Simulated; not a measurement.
# singlet AlNH2Cl−: levels of theory compared

Aim: a comparison of 6 runs (CAM-B3LYP/STO-3G, SVWN5/STO-3G, revPBE/STO-3G, wB97X/STO-3G, CCSDTQ/STO-3G, CCSD/STO-3G) of singlet AlNH2Cl−. 

The calculation is run with an electronic-structure code.

79 further runs of the same task are left out: 2 that didn't finish, 77 set aside as unsound or not needed.

**1. The system as given**

AlNH2Cl− has 5 atoms, charge -1, and is taken as a singlet. As SMILES of the parent species, `[NH2][Al][Cl]`. The coordinates come from a PBE0-D4/def2-TZVP relaxation. This is one conformer, not always the lowest. That shape belongs to the parent species and isn't relaxed for this state.

Bond lengths: N1–Al2 1.765 Å, Al2–Cl3 2.116 Å, N1–H4 1.007 Å, N1–H5 1.009 Å. Angles: N1–Al2–Cl3 116.7°, Al2–N1–H4 124.9°, Al2–N1–H5 124.1°, H4–N1–H5 111.0°.

**2. The energy at CAM-B3LYP/STO-3G (run 1)**

Contents of in.yaml:

```yaml
crystal:
  periodic: [false, false, false]
  atoms:
    - {symbol: "N", position_ang: [-0.549400, 0.461700, -0.232000]}
    - {symbol: Al, position_ang: [0.402600, -0.291600, 1.049100]}
    - {symbol: Cl, position_ang: [1.907000, -1.649700, 0.440800]}
    - {symbol: H, position_ang: [-1.293600, 1.123300, -0.083500]}
    - {symbol: H, position_ang: [-0.416600, 0.282700, -1.215900]}
basis:
  gaussian: {orbitals: STO-3G}
total_charge: -1
hamiltonian: {xc: {name: CAM-B3LYP}}
accuracy: high
```

Started as:

```sh
$ dft run in.yaml --threads 1 --pin off --max-ram 2610MiB --events-out events.jsonl --progress --plain --runs-dir runs
```

What it wrote:

```text
Warning: RAYON_NUM_THREADS=1 ignored (pool sized by the plan → 1); use --threads N
Functional definition: CAM-B3LYP
  name "CAM-B3LYP"
  parameter alpha = 0.19
  parameter beta = 0.46
  parameter omega = 0.33/bohr
  parameter ac = 0.81
  exchange = (1 - alpha - beta)*b88_x + beta*b88_x_sr(omega) + alpha*exact_x + beta*exact_x_lr(omega)
  correlation = (1 - ac)*vwn5_c + ac*lyp_c
452 factors; integrals over basis functions are off by at most 2.1e-8 eV
180 factors; integrals over basis functions are off by at most 1.0e-9 eV
mean field evaluation 1: about -20401.0964 eV, gradient 1.0e1 eV
mean field evaluation 2: about -20401.3656 eV, gradient 5.9e0 eV
mean field evaluation 4: about -20401.4654 eV, gradient 6.4e-2 eV
mean field evaluation 8: about -20401.4641 eV, gradient 1.5e-4 eV
mean field -20401.46408075 eV, -749.7399763586 hartree, gradient 4.3e-8 eV, S^2 0.000000; 0 other end points of the search recorded, 0 dependent functions left out
reference -20401.46409505 eV, -749.7399768840 hartree; 20, 20 occupied and 5, 5 virtual orbitals, 452 factors
Total energy: -20401.46409505 eV, -749.7399768840 hartree
```

It took 1.5 s on 1 thread of Arm Neoverse V2, shared host; peak memory 0.1 GiB.

**3. A single-point energy at SVWN5/STO-3G (run 2)**

Contents of run.yaml:

```yaml
crystal:
  periodic: [false, false, false]
  atoms:
    - {symbol: "N", position_ang: [-0.549400, 0.461700, -0.232000]}
    - {symbol: Al, position_ang: [0.402600, -0.291600, 1.049100]}
    - {symbol: Cl, position_ang: [1.907000, -1.649700, 0.440800]}
    - {symbol: H, position_ang: [-1.293600, 1.123300, -0.083500]}
    - {symbol: H, position_ang: [-0.416600, 0.282700, -1.215900]}
basis:
  gaussian: {orbitals: STO-3G}
total_charge: -1
hamiltonian: {xc: {name: SVWN5}}
accuracy: high
```

Started as:

```sh
$ dft run run.yaml --threads 1 --pin off --max-ram 2610MiB --events-out events.jsonl --progress --plain --runs-dir runs
```

What it wrote:

```text
Warning: RAYON_NUM_THREADS=1 ignored (pool sized by the plan → 1); use --threads N
Functional definition: SVWN5
  name "SVWN5"
  exchange = slater_x
  correlation = vwn5_c
452 factors; integrals over basis functions are off by at most 2.1e-8 eV
mean field evaluation 1: about -20318.9275 eV, gradient 1.2e1 eV
mean field evaluation 2: about -20319.0886 eV, gradient 1.1e1 eV
mean field evaluation 4: about -20319.4439 eV, gradient 2.0e-1 eV
mean field evaluation 8: about -20319.4244 eV, gradient 1.2e-2 eV
mean field evaluation 16: about -20319.4244 eV, gradient 2.2e-7 eV
mean field -20319.42438609 eV, -746.7250731882 hartree, gradient 3.5e-8 eV, S^2 0.000000; 0 other end points of the search recorded, 0 dependent functions left out
reference -20319.42438802 eV, -746.7250732593 hartree; 20, 20 occupied and 5, 5 virtual orbitals, 452 factors
Total energy: -20319.42438802 eV, -746.7250732593 hartree
```

It took 0.82 s on 1 thread of Arm Neoverse V2, shared host; peak memory 0.098 GiB.

Runs 3 to 5 aren't shown in full; the table further down has their settings and results.

**4. The energy at CCSD/STO-3G (run 6)**

Contents of molecule.yaml:

```yaml
crystal:
  periodic: [false, false, false]
  atoms:
    - {symbol: "N", position_ang: [-0.549400, 0.461700, -0.232000]}
    - {symbol: Al, position_ang: [0.402600, -0.291600, 1.049100]}
    - {symbol: Cl, position_ang: [1.907000, -1.649700, 0.440800]}
    - {symbol: H, position_ang: [-1.293600, 1.123300, -0.083500]}
    - {symbol: H, position_ang: [-0.416600, 0.282700, -1.215900]}
basis:
  gaussian: {orbitals: STO-3G}
total_charge: -1
correlation: {method: ccsd, frozen_orbitals: {Al: 5, Cl: 5, H: 0, "N": 1}}
accuracy: high
scf: {omitted_lower_state_checks: [cluster_reference, increment]}
```

Started as:

```sh
$ dft run molecule.yaml --threads 1 --pin off --max-ram 2610MiB --events-out events.jsonl --progress --plain --runs-dir runs
```

What it wrote, shortened:

```text
Warning: RAYON_NUM_THREADS=1 ignored (pool sized by the plan → 1); use --threads N
Functional definition: HF
  name "HF"
[...]
452 factors; integrals over basis functions are off by at most 2.1e-8 eV
[...]
mean field -20364.16705031 eV, -748.3693357706 hartree, gradient 1.3e-8 eV, S^2 0.000000; 0 other end points of the search recorded, 0 dependent functions left out
11 core orbitals not correlated: weight in the atoms' cores, before any rotation towards them, 1.000 or more for the frozen orbitals, at most 0.000 for the correlated occupied ones
reference -20364.16705031 eV, -748.3693357706 hartree; 9, 9 occupied and 5, 5 virtual orbitals, 452 factors
second order -1.70895148 eV of doubles, -0.00000000 eV of singles
cycle   1  -2.07261245 eV  change   -3.6e-1 eV  update   6.2e-2
[...]
cycle  19  -2.30361893 eV  change   -2.2e-9 eV  update   1.1e-9
Total energy: -20366.47066924 eV, -748.4539922048 hartree
Checks for a lower state left out: cluster_reference, increment
```

It took 0.22 s on 1 thread of Arm Neoverse V2, shared host.

**5. Overview of the runs**

```csv
run,level,frozen core orbitals,energy (Eh),wall time
1,CAM-B3LYP/STO-3G,–,-749.739977,1.5 s
2,SVWN5/STO-3G,–,-746.725073,0.82 s
3,revPBE/STO-3G,–,-749.633968,1.3 s
4,wB97X/STO-3G,–,-749.792120,5.7 s
5,CCSDTQ/STO-3G,11,-748.455448,9.3 s
6,CCSD/STO-3G,11,-748.453992,0.22 s
```

**6. Results**

| quantity | value |
| --- | --- |
| run 6: total energy | -748.45399 Eh |
| run 6: correlation energy (11 core orbitals frozen) | -84.7 mEh |
| run 6: T1 diagnostic | 0.009 |

**Reading.** Totals of different functionals can't be ranked against each other. In runs 1, 2, 3, 4, 5, 6 the basis is minimal, so the values are rough. All runs together took 19 s, the longest 9.3 s.
